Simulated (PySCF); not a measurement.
Isomers C$_{4}$H$_{7}$N:

A. SMILES C(CC#C)N
B. `C1=CCNC1`
C. SMILES C#C[C@@H](C)N

Spectrum 1. 1H NMR (300 MHz, computed): δ 6.10 (m, 2H), 3.60 (m, 4H), 0.40 (br s, 1H). 13C{1H} NMR (computed): δ 139.2 (CH), 57.6 (CH2).

Spectrum 2. 1H NMR (300 MHz, computed): δ 3.94 (qd, J = 7.1, 3.5 Hz, 1H), 2.03 (d, J = 3.5 Hz, 1H), 1.25 (d, J = 7.1 Hz, 3H), 0.40 (br s, 2H). 13C{1H} NMR (computed): δ 90.7 (C), 75.8 (CH), 41.1 (CH), 25.6 (CH3).

Spectrum 3. 1H NMR (300 MHz, computed): δ 2.71 (t, J = 7.0 Hz, 2H), 2.34 (td, J = 7.0, 4.1 Hz, 2H), 1.84 (t, J = 4.1 Hz, 1H), 0.57 (br s, 2H). 13C{1H} NMR (computed): δ 86.8 (C), 75.5 (CH), 43.8 (CH2), 23.4 (CH2).

Theory: shieldings: GIAO PBE0/pcSseg-1, geometry: PBE0-D3(BJ)/def2-SVP, J: B3LYP/pcJ-1 (spin–dipole term left out of most H,H and C,H couplings), in PySCF 2.14 (relativity neglected, a single conformation, fast rotation and ring inversion assumed for equivalent nuclei, no solvent).

Referencing at the same level of theory: TMS for 1H and 13C. Multiplet labels drop J under 1 Hz and among equivalent protons, and merge close values. Unscaled 3J(H,H) run several per cent high. Shifts are as computed. Against solution values, carbons near 30 ppm lie about +2 ppm off and those near 130 ppm about +5 ppm. Of 1211 compounds with measured shifts, 218 miss one by over three times the rms of a fit or turn the order of signals round; such compounds aren't used in these exercises. Across acyclic CH2–CH2 and CH–CH2 bonds, 3J(H,H) assumes equally populated rotamers. OH and NH positions are gas-phase values without hydrogen bonding to other molecules.

Question: Match each spectrum to its structure.

Answer: 1–B, 2–C, 3–A.

- Spectrum 1 (B): 2 13C signals; δC 139.2 is an alkene CH; δC 57.6 is an allylic sp3 CH2 bonded to N.
- Spectrum 2 (C): 4 13C signals; δC 90.7 is an alkyne carbon; δC 75.8 is a terminal alkyne carbon.
- Spectrum 3 (A): 4 13C signals; δC 86.8 is an alkyne carbon; δC 75.5 is a terminal alkyne carbon.

Wall times with 12 atoms in the input: PBE0/pcSseg-1 NMR shielding (3 runs), 8.9 to 13 s each; B3LYP/pcJ-1 indirect spin-spin coupling (3 runs), 24 to 25 s each. They ran on one thread of Intel Xeon Platinum 8488C (where recorded). This isn't a like-for-like benchmark. Some hosts were shared with other jobs.
